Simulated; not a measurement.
in.yaml

```yaml
crystal:
  periodic: [false, false, false]
  atoms:
    - {symbol: O, position_ang: [0.000000, -0.345870, 1.455845]}
    - {symbol: O, position_ang: [0.000000, 0.564635, 0.468388]}
    - {symbol: Si, position_ang: [0.000000, -0.124623, -1.096174]}
basis:
  gaussian: {orbitals: cc-pVDZ}
magnetization: {spin_polarized: false, initial_magnetization: 4}
correlation: {method: fic_mrcisd_q, electrons: outside_noble_gas, active_space: {window: {electrons: 12, orbitals: 10}, shells: [{species: O, l: p, shell: 2}, {species: Si, l: s, shell: 3}, {species: Si, l: p, shell: 3}]}}
```

```sh
$ dft run in.yaml --threads 1 --pin off --events-out ev --progress --plain --max-ram 2393MiB
```

The program prints:

```
814 factors; integrals over basis functions are off by at most 1.7e-7 eV
mean field evaluation 1: about -11926.5662 eV, gradient 2.0e1 eV
mean field evaluation 2: about -11926.6438 eV, gradient 2.0e1 eV
mean field evaluation 4: about -11928.2309 eV, gradient 5.2e0 eV
mean field evaluation 8: about -11929.5726 eV, gradient 4.4e0 eV
mean field evaluation 16: about -11929.7506 eV, gradient 1.8e-1 eV
mean field evaluation 32: about -11928.0376 eV, gradient 4.5e-2 eV
mean field evaluation 64: about -11929.4493 eV, gradient 4.6e-1 eV
mean field evaluation 96: about -11928.0198 eV, gradient 2.6e-1 eV
mean field -11929.75091917 eV, -438.4102600039 hartree, gradient 1.5e-6 eV, S^2 6.000000; 11 other end points of the search recorded, 0 dependent functions left out
reference -11929.75091917 eV, -438.4102600039 hartree; 17, 13 occupied and 29, 33 virtual orbitals, 814 factors
state -11932.16390454 eV, -438.4989355808 hartree
contracted CI cycle   1: correlation 0.00000000 eV, 0.0000000000 hartree, residual 3.14e1 eV
contracted CI cycle   2: correlation -7.80383989 eV, -0.2867858265 hartree, residual 5.25e0 eV
contracted CI cycle   3: correlation -8.07702774 eV, -0.2968252947 hartree, residual 1.24e0 eV
contracted CI cycle   4: correlation -8.09428410 eV, -0.2974594542 hartree, residual 3.57e-1 eV
contracted CI cycle   5: correlation -8.09561092 eV, -0.2975082138 hartree, residual 1.02e-1 eV
contracted CI cycle   6: correlation -8.09571982 eV, -0.2975122160 hartree, residual 3.02e-2 eV
contracted CI cycle   7: correlation -8.09572939 eV, -0.2975125677 hartree, residual 9.31e-3 eV
contracted CI cycle   8: correlation -8.09573033 eV, -0.2975126023 hartree, residual 2.93e-3 eV
contracted CI cycle   9: correlation -8.09573043 eV, -0.2975126057 hartree, residual 8.51e-4 eV
state -11932.16390454 eV, -438.4989355808 hartree; corrected -11940.93679608 eV, -438.8213333981 hartree
Total energy: -11940.93679608 eV, -438.8213333981 hartree
Checks for a lower state left out: starts, orbital_swaps
```

Ran on 1 thread of Arm Neoverse V1, shared host: 12 s wall, 0.56 GiB peak host memory.
